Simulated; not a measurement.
**Voigt–Reuss–Hill bulk modulus of wurtzite AlN at several levels of theory**

No measured value is used here.

```json
[
 {"level (code)": "LDA", "value (GPa)": "211", "cell (Å³/atom)": "10.21"},
 {"level (code)": "PBE", "value (GPa)": "193", "cell (Å³/atom)": "10.65"},
 {"level (code)": "PBEsol", "value (GPa)": "201", "cell (Å³/atom)": "10.46"},
 {"level (code)": "r²SCAN", "value (GPa)": "211", "cell (Å³/atom)": "10.40"}
]
```

Each level is taken at its own relaxed cell. Cutoffs differ between the levels. The program's density-functional and Hartree–Fock values are scalar-relativistic unless marked +SOC, with PAW data made under PBE.

The program is a code for electronic structure.
